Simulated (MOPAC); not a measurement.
# C2H5Al (SMILES C=[CH][AlH2]): a chain of runs

We compute a geometry optimisation (singlet C2H5Al, PM6-D3H4), then vibrational wavenumbers (singlet C2H5Al, PM6-D3H4), then the charge distribution (singlet C2H5Al, PM6-D3H4), then the vertical excitations (singlet C2H5Al, INDO/S(17 orbitals)), then the energy (doublet C2H5Al−, PM6-D3H4), then a structure relaxation (doublet C2H5Al−, PM6-D3H4) of C2H5Al. 

The results are computed with MOPAC 23.2.5.

6 further runs of the same task are left out: 1 that didn't finish, 5 set aside as unsound or not needed.

### Step 1. Starting point

The species is C2H5Al (8 atoms), meant as a singlet with charge 0. SMILES: `C=[CH][AlH2]`. All atoms were displaced at random from a relaxed shape. The run starts from this shape.

Bond lengths: C1–C2 1.274 Å, C2–Al3 1.968 Å, C1–H4 1.175 Å, C1–H5 1.001 Å, C2–H6 1.078 Å, Al3–H7 1.636 Å, Al3–H8 1.569 Å. Angles: C1–C2–Al3 122.8°, C1–C2–H6 117.5°, Al3–C2–H6 119.5°, C2–C1–H4 117.7°, C2–C1–H5 128.6°, C2–Al3–H7 122.9°, C2–Al3–H8 115.9°, H4–C1–H5 113.5°, H7–Al3–H8 121.1°.

### Step 2. A structure relaxation at PM6-D3H4 (COSMO methanol) (run 1)

input.mop reads:

```
CYCLES=300 GNORM=0.1 EPS=32.6 BFGS GRADIENTS PM6-D3H4 AUX(PRECISION=9) THREADS=1
C2H5Al, PM6-D3H4

C     0.000000  0    0.000000  0    0.000000  0   0   0   0
C     1.274476  1    0.000000  0    0.000000  0   1   0   0
Al    1.967751  1  122.822780  1    0.000000  0   2   1   0
H     1.174752  1  117.732400  1   -1.437430  1   1   2   3
H     1.001336  1  113.525390  1 -176.181600  1   1   4   2
H     1.078006  1  117.459730  1   -0.998040  1   2   1   5
H     1.636470  1  122.864160  1   -5.882220  1   3   2   6
H     1.568728  1  121.134140  1  176.953870  1   3   7   2
```

On the command line:

```bash
$ mopac input.mop
```

input.out:

```text
MOPAC v23.2.5
PM6-D3H4 CALCULATION RESULTS
[...]
 *  GNORM      - EXIT WHEN GRADIENT NORM DROPS BELOW 0.100
[...]
           Empirical Formula: C2 H5 Al  =     8 atoms
      MOLECULAR POINT GROUP   :   Cs
[...]
 CYCLE:     1 TIME:   0.016 TIME LEFT:  2.00D  GRAD.:    90.202 HEAT:  75.97080
[...]
 CYCLE:    26 TIME:   0.039 TIME LEFT:  2.00D  GRAD.:     0.170 HEAT:  72.28652
[...]
     SCF FIELD WAS ACHIEVED
[...]
          FINAL HEAT OF FORMATION =         72.28652 KCAL/MOL =     302.44681 KJ/MOL
          VAN DER WAALS AREA      =        108.89 SQUARE ANGSTROMS
          DIELECTRIC ENERGY       =         -0.08269 EV
          COSMO AREA              =        108.89 SQUARE ANGSTROMS
          COSMO VOLUME            =         96.43 CUBIC ANGSTROMS
          GRADIENT NORM           =          0.16783          =       0.05934 PER ATOM
          IONIZATION POTENTIAL    =         10.519881 EV
          HOMO LUMO ENERGIES (EV) =        -10.520  0.515
          NO. OF FILLED LEVELS    =          8
          MOLECULAR WEIGHT        =         56.0430         POINT GROUP:  Cs
[...]
                             CARTESIAN COORDINATES
   1    C        0.000000000     0.000000000     0.000000000
   2    C        1.326946688     0.000000000     0.000000000
   3   Al        2.255881244     1.694454549     0.000000000
   4    H       -0.621085801     0.898076202     0.001733082
   5    H       -0.572448775    -0.932155178    -0.000974771
   6    H        1.951206133    -0.885487811    -0.000810971
   7    H        3.822425530     1.695678246     0.011297432
   8    H        1.427139088     3.023453896    -0.011339440
           Empirical Formula: C2 H5 Al  =     8 atoms
      MOLECULAR POINT GROUP   :   Cs
[...]
              NET ATOMIC CHARGES AND DIPOLE CONTRIBUTIONS
  ATOM NO.   TYPE          CHARGE      No. of ELECS.   s-Pop       p-Pop       d-Pop
    1          C          -0.248875        4.2489     1.12032     3.12856
    2          C          -0.392396        4.3924     1.15938     3.23302
    3         Al           0.416389        2.5836     1.05472     1.49713     0.03176
    4          H           0.145064        0.8549     0.85494
    5          H           0.132714        0.8673     0.86729
    6          H           0.151380        0.8486     0.84862
    7          H          -0.103002        1.1030     1.10300
    8          H          -0.101275        1.1013     1.10127
 DIPOLE           X         Y         Z       TOTAL
 POINT-CHG.     0.047     0.467    -0.000     0.469
 HYBRID        -0.283    -0.450     0.000     0.532
 SUM           -0.236     0.017    -0.000     0.237
[...]
 * JOB ENDED NORMALLY *
[...]
```

Wall time 0.51 s (1 thread of Arm Neoverse N1, shared host).

Steps, from the record of the run:

```csv
step,energy from the first frame kept (eV)
0,0.0000
2,-0.1366
4,-0.1569
6,-0.1576
8,-0.1580
10,-0.1581
12,-0.1582
14,-0.1596
16,-0.1597
18,-0.1597
20,-0.1598
22,-0.1598
24,-0.1598
25,-0.1598
```

After the run. Bond lengths: C1–C2 1.327 Å, C2–Al3 1.932 Å, C1–H4 1.092 Å, C1–H5 1.094 Å, C2–H6 1.083 Å, Al3–H7 1.567 Å, Al3–H8 1.566 Å. Angles: C1–C2–Al3 118.7°, C1–C2–H6 125.2°, Al3–C2–H6 116.1°, C2–C1–H4 124.7°, C2–C1–H5 121.6°, C2–Al3–H7 118.8°, C2–Al3–H8 119.3°, H4–C1–H5 113.8°, H7–Al3–H8 121.9°.

### Step 3. The harmonic vibrations at PM6-D3H4 (COSMO methanol) (run 2)

c2h5al.mop reads:

```
PM6-D3H4 EPS=32.6 THERMO(298,598,100) FORCE AUX(PRECISION=9) THREADS=1
C2H5Al

C      0.000000 +1     0.000000 +1     0.000000 +1
C      1.326947 +1     0.000000 +1     0.000000 +1
Al     2.255881 +1     1.694455 +1     0.000000 +1
H     -0.621086 +1     0.898076 +1     0.001733 +1
H     -0.572449 +1    -0.932155 +1    -0.000975 +1
H      1.951206 +1    -0.885488 +1    -0.000811 +1
H      3.822426 +1     1.695678 +1     0.011297 +1
H      1.427139 +1     3.023454 +1    -0.011339 +1
```

On the command line:

```bash
$ mopac c2h5al.mop
```

c2h5al.out:

```text
MOPAC v23.2.5
PM6-D3H4 CALCULATION RESULTS
[...]
           Empirical Formula: C2 H5 Al  =     8 atoms
      MOLECULAR POINT GROUP   :   Cs
[...]
 DIPOLE           X         Y         Z       TOTAL
 POINT-CHG.     0.047     0.467    -0.000     0.469
 HYBRID        -0.283    -0.450     0.000     0.532
 SUM           -0.236     0.017    -0.000     0.237
          GRADIENT NORM =   0.26226
[...]
          ZERO POINT ENERGY      37.168 KCAL/MOL
[...]
 FREQUENCY           121.12         Al3 -- H 7         +30.4% (231.0%)      0.0%
[...]
 FREQUENCY           314.66         C 1 -- Al3         +19.5% (245.1%)     95.8%
[...]
 FREQUENCY          2665.28         C 1 -- H 4         +52.6% ( 77.9%)     91.2%
[...]
 FREQUENCY          2693.18         C 1 -- H 5         +54.5% ( 78.9%)     90.9%
[...]
 FREQUENCY          2778.90         C 2 -- H 6         +44.3% ( 67.1%)     98.4%
[...]
 FREQUENCY          3090.91         C 1 -- C 2         +38.6% ( 89.7%)     99.9%
[...]
   TEMP. (K)   PARTITION FUNCTION   H.O.F.    ENTHALPY  HEAT CAPACITY ENTROPY
                                   KCAL/MOL   CAL/MOLE    CAL/K/MOL  CAL/K/MOL
 298.00  VIB.     0.3773D+01                  1183.8778     9.3291     6.6115
         ROT.     0.2765D+05                   888.2803     2.9808    23.3050
         INT.     0.1043D+06                  2072.1581    12.3099    29.9164
         TRA.     0.4056D+27                  1480.4672     4.9680    37.9897
         TOT.                       72.287    3552.6252    17.2779    67.9062
 298.00  VIB.     0.3773D+01                  1183.8778     9.3291     6.6115
         ROT.     0.2765D+05                   888.2803     2.9808    23.3050
[...]
           FORCE CONSTANT IN CARTESIAN COORDINATES (Millidynes/A)
    ATOM   CHEMICAL       X               Y               Z
   NUMBER   SYMBOL  FORCE CONSTANT  FORCE CONSTANT  FORCE CONSTANT
      1       C       34.257494        6.304601        2.073006
      2       C       34.276082        6.817458        1.500772
      3      Al        6.292451        6.286538        0.976411
      4       H        1.982526        3.037927        0.358955
      5       H        1.769502        3.193408        0.344267
      6       H        1.986369        3.027907        0.368376
      7       H        3.853307        0.296953        0.111109
      8       H        1.302520        2.855010        0.113791
[...]
 * JOB ENDED NORMALLY *
[...]
```

Wall time 0.34 s (1 thread of Arm Neoverse N1, shared host).

### Step 4. The charge distribution at PM6-D3H4 (COSMO methanol) (run 3)

input.mop reads:

```
PM6-D3H4 DENSITY EPS=32.6 BONDS VECTORS 1SCF AUX(PRECISION=6) THREADS=1
C2H5Al properties

C      0.000000 +1     0.000000 +1     0.000000 +1
C      1.326947 +1     0.000000 +1     0.000000 +1
Al     2.255881 +1     1.694455 +1     0.000000 +1
H     -0.621086 +1     0.898076 +1     0.001733 +1
H     -0.572449 +1    -0.932155 +1    -0.000975 +1
H      1.951206 +1    -0.885488 +1    -0.000811 +1
H      3.822426 +1     1.695678 +1     0.011297 +1
H      1.427139 +1     3.023454 +1    -0.011339 +1
```

On the command line:

```bash
$ mopac input.mop
```

input.out:

```text
MOPAC v23.2.5
PM6-D3H4 CALCULATION RESULTS
[...]
           Empirical Formula: C2 H5 Al  =     8 atoms
      MOLECULAR POINT GROUP   :   Cs
[...]
     SCF FIELD WAS ACHIEVED
[...]
          FINAL HEAT OF FORMATION =         72.28652 KCAL/MOL =     302.44679 KJ/MOL
          VAN DER WAALS AREA      =        108.89 SQUARE ANGSTROMS
          DIELECTRIC ENERGY       =         -0.08268 EV
          COSMO AREA              =        108.89 SQUARE ANGSTROMS
          COSMO VOLUME            =         96.43 CUBIC ANGSTROMS
          IONIZATION POTENTIAL    =         10.519890 EV
          HOMO LUMO ENERGIES (EV) =        -10.520  0.515
          NO. OF FILLED LEVELS    =          8
          MOLECULAR WEIGHT        =         56.0430         POINT GROUP:  Cs
[...]
                             CARTESIAN COORDINATES
   1    C        0.000000000     0.000000000     0.000000000
   2    C        1.326947000     0.000000000     0.000000000
   3   Al        2.255881000     1.694455000     0.000000000
   4    H       -0.621086000     0.898076000     0.001733000
   5    H       -0.572449000    -0.932155000    -0.000975000
   6    H        1.951206000    -0.885488000    -0.000811000
   7    H        3.822426000     1.695678000     0.011297000
   8    H        1.427139000     3.023454000    -0.011339000
           Empirical Formula: C2 H5 Al  =     8 atoms
      MOLECULAR POINT GROUP   :   Cs
[...]
              NET ATOMIC CHARGES AND DIPOLE CONTRIBUTIONS
  ATOM NO.   TYPE          CHARGE      No. of ELECS.   s-Pop       p-Pop       d-Pop
    1          C          -0.248810        4.2488     1.12031     3.12850
    2          C          -0.392439        4.3924     1.15937     3.23307
    3         Al           0.416363        2.5836     1.05473     1.49714     0.03176
    4          H           0.145047        0.8550     0.85495
    5          H           0.132701        0.8673     0.86730
    6          H           0.151390        0.8486     0.84861
    7          H          -0.102988        1.1030     1.10299
    8          H          -0.101264        1.1013     1.10126
 DIPOLE           X         Y         Z       TOTAL
 POINT-CHG.     0.046     0.467    -0.000     0.469
 HYBRID        -0.283    -0.450     0.000     0.532
 SUM           -0.237     0.017    -0.000     0.237
[...]
 * JOB ENDED NORMALLY *
[...]
```

Run time: 0.04 s. Hardware: 1 thread of Arm Neoverse N1, shared host.

Atomic charges (e):

```csv
atom,program's own
C1,-0.249
C2,-0.392
Al3,+0.416
H4,+0.145
H5,+0.133
H6,+0.151
H7,-0.103
H8,-0.101
```

### Step 5. The excited states at INDO/S(17 orbitals) (COSMO methanol, active occupied 0, ci CIS, max configurations 100) (run 4)

job.mop reads:

```
INDO EPS=32.6 C.I.=17 WRTCI=12 1SCF MAXCI=100 ++
N**2=1.766 CIS CHARGE=0 SINGLET AUX(PRECISION=6) T=10M THREADS=1
INDO excited
C=[CH][AlH2]
C 0.000000 1 0.000000 1 0.000000 1
C 1.326947 1 0.000000 1 0.000000 1
Al 2.255881 1 1.694455 1 0.000000 1
H -0.621086 1 0.898076 1 0.001733 1
H -0.572449 1 -0.932155 1 -0.000975 1
H 1.951206 1 -0.885488 1 -0.000811 1
H 3.822426 1 1.695678 1 0.011297 1
H 1.427139 1 3.023454 1 -0.011339 1
```

On the command line:

```bash
$ mopac job.mop
```

job.out:

```text
MOPAC v23.2.5
INDO CALCULATION RESULTS
[...]
 *  WARNING: Specified print options may not behave as expected with INDO
INDO EPS=32.6 C.I.=17 WRTCI=12 1SCF MAXCI=100 N**2=1.766 CIS CHARGE=0 SINGLET AUX(PRECISION=6) T=10M THREADS=1
[...]
           Empirical Formula: C2 H5 Al  =     8 atoms
      MOLECULAR POINT GROUP   :   Cs
[...]
     SCF FIELD WAS ACHIEVED
[...]
          NO. OF FILLED LEVELS    =          8
[...]
                             CARTESIAN COORDINATES
   1    C        0.000000000     0.000000000     0.000000000
   2    C        1.326947000     0.000000000     0.000000000
   3   Al        2.255881000     1.694455000     0.000000000
   4    H       -0.621086000     0.898076000     0.001733000
   5    H       -0.572449000    -0.932155000    -0.000975000
   6    H        1.951206000    -0.885488000    -0.000811000
   7    H        3.822426000     1.695678000     0.011297000
   8    H        1.427139000     3.023454000    -0.011339000
           Empirical Formula: C2 H5 Al  =     8 atoms
      MOLECULAR POINT GROUP   :   Cs
[...]
              NET ATOMIC CHARGES AND DIPOLE CONTRIBUTIONS
  ATOM NO.   TYPE          CHARGE      No. of ELECS.   s-Pop       p-Pop
    1          C          -0.031159        4.0312     1.11353     2.91763
    2          C          -0.111259        4.1113     1.12741     2.98385
    3         Al           0.340711        2.6593     1.08347     1.57582
    4          H           0.030274        0.9697     0.96973
    5          H           0.012520        0.9875     0.98748
    6          H           0.020587        0.9794     0.97941
    7          H          -0.134424        1.1344     1.13442
    8          H          -0.127250        1.1273     1.12725
 DIPOLE           X         Y         Z       TOTAL
 POINT-CHG.    -0.289    -0.183    -0.000     0.342
 HYBRID        -0.287    -0.331     0.001     0.438
 SUM           -0.576    -0.514     0.000     0.772
[...]
 * JOB ENDED NORMALLY *
[...]
```

Wall time 0.04 s (1 thread of Arm Neoverse N1, shared host).

The roots found:

```csv
excited state,energy (eV),strength
1,5.653,0.3020
2,5.810,0.0098
3,6.256,0.0000
4,7.213,0.0009
5,7.305,0.3098
6,7.478,0.0000
7,8.008,0.0062
8,8.457,0.0526
9,8.999,0.0659
10,9.605,0.0006
11,10.067,0.0542
```

[end of part 1 of 2]
